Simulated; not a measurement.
## Strength of the C–C bond: C3H4F2 → CH3 + C2HF2

Species: C3H4F2 `C/C(F)=C/F`, singlet; CH3 `[CH3]`, doublet; C2HF2 `F/[C]=C\F`, doublet. 

Shapes, held fixed at every level: PBE0-D4/def2-TZVP. Programs: an electronic-structure code. Electronic energies: no zero-point or thermal term.

```
               level                    kind  ΔE (kJ/mol)
       HF/def2-TZVPP            Hartree–Fock       +344.6
   PBE-D4/def2-TZVPP                     GGA       +472.3
r2SCAN-D4/def2-TZVPP                meta-GGA       +447.7
 B3LYP-D4/def2-TZVPP           global hybrid       +461.7
  PBE0-D4/def2-TZVPP           global hybrid       +472.6
  wB97X-V/def2-TZVPP  range-separated hybrid       +484.7
   B2PLYP/def2-TZVPP           double hybrid       +466.6
```

B2PLYP/def2-TZVPP gives ΔE = +466.6 kJ/mol; the levels span +344.6 to +484.7. The median of the levels is +466.6. Hartree–Fock misses the correlation of the pair that is broken and comes out low. No measured value is set beside it here. Spin contamination: C2HF2 (⟨S²⟩ up to 0.94). Open shells run unrestricted unless RO is named.

Timing: 23 timed runs behind this (inputs of 4 to 9 atoms) took 0.35 s to 1.9 min of wall time each (median 2.9 s), on 2 threads (processor not recorded). The program was a development build.
